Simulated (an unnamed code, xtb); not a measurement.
Pulling on the O1–O2 bond in H2O2 (SMILES OO) (multiplicity 1 held, fragments rigid). Energies count from the point at 1.450 Å.
Geometry at that point (charge 0, multiplicity 1):
```xyz
4

O     -0.616    -0.058     0.383
O      0.616    -0.054    -0.384
H     -1.193     0.449    -0.206
H      1.192     0.448     0.210
```

R- and RO- levels are restricted; in cc, def2 and unpolarised 6-31G sets they are followed outwards from rest. U- levels take the lowest unrestricted solution at each point, which mixes spins at long bonds. Active spaces are followed from a long bond inwards. Curves can end on different states.

Frozen-core correlation.

Codes used: unnamed code (Gaussian basis) for Hartree–Fock, density functionals and correlated methods; xtb for the GFN methods. Values without a source in brackets are computed. The GFN methods have no spin term and hold the electronic entropy of 300 K.

Energies in kcal/mol.

```json
[
 {"R (Å)": "1.160", "GFN2-xTB": "46.8", "U-CCSD/cc-pVDZ": "53.6", "R-CCSD(T)/cc-pVDZ": "55.2", "FIC-MRCISD on CASSCF(6,4)/cc-pVDZ": "54.9", "FIC-MRCISD+Q on CASSCF(6,4)/cc-pVDZ": "55.1"},
 {"R (Å)": "1.305", "GFN2-xTB": "6.7", "U-CCSD/cc-pVDZ": "9.4", "R-CCSD(T)/cc-pVDZ": "10.4", "FIC-MRCISD on CASSCF(6,4)/cc-pVDZ": "10.3", "FIC-MRCISD+Q on CASSCF(6,4)/cc-pVDZ": "10.4"},
 {"R (Å)": "1.450", "GFN2-xTB": "0.0", "U-CCSD/cc-pVDZ": "0.0", "R-CCSD(T)/cc-pVDZ": "0.0", "FIC-MRCISD on CASSCF(6,4)/cc-pVDZ": "0.0", "FIC-MRCISD+Q on CASSCF(6,4)/cc-pVDZ": "0.0"},
 {"R (Å)": "1.595", "GFN2-xTB": "9.5", "U-CCSD/cc-pVDZ": "6.1", "R-CCSD(T)/cc-pVDZ": "4.0", "FIC-MRCISD on CASSCF(6,4)/cc-pVDZ": "3.7", "FIC-MRCISD+Q on CASSCF(6,4)/cc-pVDZ": "3.8"},
 {"R (Å)": "1.741", "GFN2-xTB": "25.9", "U-CCSD/cc-pVDZ": "17.9", "R-CCSD(T)/cc-pVDZ": "12.8", "FIC-MRCISD on CASSCF(6,4)/cc-pVDZ": "12.0", "FIC-MRCISD+Q on CASSCF(6,4)/cc-pVDZ": "12.4"},
 {"R (Å)": "1.958", "GFN2-xTB": "53.1", "U-CCSD/cc-pVDZ": "32.4", "R-CCSD(T)/cc-pVDZ": "25.9", "FIC-MRCISD on CASSCF(6,4)/cc-pVDZ": "24.1", "FIC-MRCISD+Q on CASSCF(6,4)/cc-pVDZ": "24.9"},
 {"R (Å)": "2.176", "GFN2-xTB": "76.7", "U-CCSD/cc-pVDZ": "38.3", "R-CCSD(T)/cc-pVDZ": "34.3", "FIC-MRCISD on CASSCF(6,4)/cc-pVDZ": "32.6", "FIC-MRCISD+Q on CASSCF(6,4)/cc-pVDZ": "33.8"},
 {"R (Å)": "2.538", "GFN2-xTB": "102.6", "U-CCSD/cc-pVDZ": "41.0", "R-CCSD(T)/cc-pVDZ": "38.1", "FIC-MRCISD on CASSCF(6,4)/cc-pVDZ": "39.6", "FIC-MRCISD+Q on CASSCF(6,4)/cc-pVDZ": "41.1"},
 {"R (Å)": "2.901", "GFN2-xTB": "114.7", "U-CCSD/cc-pVDZ": "41.9", "R-CCSD(T)/cc-pVDZ": "35.3", "FIC-MRCISD on CASSCF(6,4)/cc-pVDZ": "42.2", "FIC-MRCISD+Q on CASSCF(6,4)/cc-pVDZ": "43.8"},
 {"R (Å)": "3.336", "GFN2-xTB": "119.3", "U-CCSD/cc-pVDZ": "42.7", "R-CCSD(T)/cc-pVDZ": "31.1", "FIC-MRCISD on CASSCF(6,4)/cc-pVDZ": "43.3", "FIC-MRCISD+Q on CASSCF(6,4)/cc-pVDZ": "45.0"},
 {"R (Å)": "3.916", "GFN2-xTB": "121.0", "U-CCSD/cc-pVDZ": "43.2", "R-CCSD(T)/cc-pVDZ": "27.7", "FIC-MRCISD on CASSCF(6,4)/cc-pVDZ": "43.9", "FIC-MRCISD+Q on CASSCF(6,4)/cc-pVDZ": "45.6"},
 {"R (Å)": "4.641", "GFN2-xTB": "121.1", "U-CCSD/cc-pVDZ": "43.5", "R-CCSD(T)/cc-pVDZ": "25.8", "FIC-MRCISD on CASSCF(6,4)/cc-pVDZ": "44.1", "FIC-MRCISD+Q on CASSCF(6,4)/cc-pVDZ": "45.8"}
]
```

Doubts at one or more of the structures used: a spin-contaminated determinant (U-CCSD/cc-pVDZ); T1 above 0.05 (U-CCSD/cc-pVDZ); the program's own flag: other amplitudes (U-CCSD/cc-pVDZ); a restricted determinant that unrestricted orbitals would lower (R-CCSD(T)/cc-pVDZ); other coupled-cluster roots lie near (R-CCSD(T)/cc-pVDZ); active orbitals that take no part (FIC-MRCISD on CASSCF(6,4)/cc-pVDZ, FIC-MRCISD+Q on CASSCF(6,4)/cc-pVDZ).

The unnamed code is a program for electronic structure.
